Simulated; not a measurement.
Born–Oppenheimer molecular dynamics of CO + H2 (4 atoms, charge 0, multiplicity 1). It goes on from the last frame of an earlier run, with new velocities.

The calculation used RKS B3LYP-D4/def2-SVP.

```yaml
ensemble: NVE (velocity Verlet)
time_step: 0.5 fs
steps_asked: 400
starting_velocities_drawn_for: 300 K
seed: 7811
```

First frame:

```xyz
4
Properties=species:S:1:pos:R:3
C 0.336 -0.247 -1.494
O 0.275 0.139 -2.570
H -0.653 0.766 2.900
H -0.829 0.520 3.607
```

Task: What does the run give?

Result: The run went to its last step.

- steps done: 400
- time covered: 200 fs
- mean temperature over the second half: 281 K
- spread of the potential energy over the second half: 2.9 meV per atom
- mean potential energy of the second half above the start: 1.2 meV per atom

The conserved energy stayed within 0.082 meV per atom of its start (net change 0.0028 meV per atom), so the integration is sound. A run of 0.2 ps of so small a system gives no equilibrium averages.

Task: What happens to the structure?

Result: The same pairs are bonded in the first frame and the last. Pairs count as bonded within 1.25 times the sum of covalent radii (0.12 Å more for H–H). This is one draw of velocities; another would differ in detail.

Task: How do temperature and energy run in time?

Result: 
```tsv
time (fs)	T (K)	potential energy less start (eV)	conserved less start (meV/atom)
0.0	300	0.000	0.00
16.5	235	0.017	0.05
33.0	240	0.016	0.06
49.5	321	-0.005	-0.02
66.0	332	-0.008	-0.02
82.5	254	0.012	0.05
99.0	227	0.019	0.05
115.5	288	0.003	0.01
132.0	337	-0.010	-0.01
148.5	304	-0.001	-0.01
165.0	225	0.020	0.06
181.5	229	0.019	0.06
198.0	316	-0.004	-0.02
```

Time of the run: 110 s on 1 thread of Intel(R) Xeon(R) Platinum 8488C (Sapphire Rapids) (shared host), peak memory 0.1 GiB.
